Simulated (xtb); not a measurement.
xtb input:

```bash
xtb mol.xyz --gfn 1 --sp --chrg 0 --uhf 2
```
mol.xyz:
```
5

Si    -0.04116040     0.00557533    -0.09268216
H      0.36192716     1.44513905     0.31573958
H     -1.19203177     0.18280433     0.92992068
H      1.48015456    -0.22183166    -0.28114553
H     -0.07380436    -1.48416638     0.33303557
```

Question: Predict the final energy.

Answer: -3.83077 Eh (GFN1-xTB).
